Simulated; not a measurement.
Someone proposes this structure and relaxes it. SiCl4 (intended: SMILES Cl[Si](Cl)(Cl)Cl), every atom displaced at random, sigma 0.20 A.

```xyz
5

Cl    -1.0723    -1.2572    -0.8173
Si     0.0316    -0.0893    -0.1365
Cl    -1.0352     1.9894    -0.0533
Cl     0.4118    -0.5960     1.8429
Cl     1.6640    -0.0469    -0.8358
```
Charge 0, spin multiplicity 1.

Level of theory: B3LYP (VWN5)/def2-TZVP, restricted.

After 5 energy evaluations the energy has fallen by 267.8 kJ/mol and the intended bonds are there. The end point (Td): minimum.

Final geometry:
```xyz
5

Cl    -1.2169    -1.3622    -0.8997
Si    -0.0001     0.0000     0.0000
Cl    -0.8871     1.8323    -0.0381
Cl     0.3287    -0.5548     1.9313
Cl     1.7752     0.0846    -0.9934
```

Bonds are judged by distance (1.2 times the sum of covalent radii, 1.32 for bridging hydrogen, 1.5 where pieces are held stiffly; atoms across a flat four-ring of two O, N, S or halogen bridges, and doubly bridged s-block atoms, are not joined).
